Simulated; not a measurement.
in.yaml

```yaml
crystal:
  periodic: [false, false, false]
  atoms:
    - {symbol: Al, position_ang: [0.060716, -0.000662, 0.648845]}
    - {symbol: O, position_ang: [-0.104158, 0.007712, -1.086095]}
    - {symbol: H, position_ang: [-0.027538, -1.646810, -0.073574]}
    - {symbol: H, position_ang: [0.055571, 1.542116, -0.055360]}
basis:
  gaussian: {orbitals: STO-3G}
magnetization: {spin_polarized: false, initial_magnetization: 3}
hamiltonian: {xc: {name: PBE0}}
correlation: {method: ccsdt_q, electrons: valence}
```

```sh
$ dft run in.yaml --threads 1 --pin off --events-out ev --progress --plain --max-ram 2393MiB
```

Output:

```
267 factors; integrals over basis functions are off by at most 4.6e-8 eV
mean field evaluation 1: about -8553.1605 eV, gradient 2.1e1 eV
mean field evaluation 2: about -8553.1717 eV, gradient 2.1e1 eV
mean field evaluation 4: about -8555.4034 eV, gradient 7.0e0 eV
mean field evaluation 8: about -8555.8282 eV, gradient 1.5e-1 eV
mean field evaluation 16: about -8555.8268 eV, gradient 3.9e-4 eV
mean field evaluation 32: about -8551.5964 eV, gradient 2.0e1 eV
mean field -8555.82678591 eV, -314.4208350344 hartree, gradient 3.6e-6 eV, S^2 3.750000; 4 other end points of the search recorded, 0 dependent functions left out
6 core orbitals not correlated: weight in the atoms' cores, before any rotation towards them, 0.999 or more for the frozen orbitals, at most 0.000 for the correlated occupied ones
reference -8537.45159764 eV, -313.7455593209 hartree; 7, 4 occupied and 3, 6 virtual orbitals, 267 factors
second order -1.68039146 eV of doubles, -0.56097151 eV of singles
cycle   1  -2.44135149 eV  change   -1.8e-1 eV  update   8.6e-2
cycle   2  -2.66826895 eV  change   -2.3e-1 eV  update   4.7e-2
cycle   3  -2.81749503 eV  change   -1.5e-1 eV  update   2.3e-2
cycle   4  -2.83440609 eV  change   -1.7e-2 eV  update   9.9e-3
...
cycle  19  -2.85335100 eV  change    1.5e-6 eV  update   5.7e-6
cycle  20  -2.85335577 eV  change   -4.8e-6 eV  update   4.8e-6
cycle  21  -2.85335923 eV  change   -3.5e-6 eV  update   4.3e-6
cycle  22  -2.85335989 eV  change   -6.5e-7 eV  update   3.8e-6
cycle  23  -2.85336001 eV  change   -1.2e-7 eV  update   3.2e-6
cycle  24  -2.85336039 eV  change   -3.8e-7 eV  update   2.5e-6
cycle  25  -2.85336021 eV  change    1.7e-7 eV  update   1.9e-6
cycle  26  -2.85336060 eV  change   -3.9e-7 eV  update   1.3e-6
cycle  27  -2.85335986 eV  change    7.4e-7 eV  update   8.6e-7
cycle  28  -2.85335884 eV  change    1.0e-6 eV  update   5.6e-7
perturbative correction -0.00217193 eV, -0.0000798170 hartree
Total energy: -8540.30712841 eV, -313.8504981410 hartree
```

Ran on 1 thread of Arm Neoverse V2, shared host: 1.3 s wall, 0.17 GiB peak host memory.
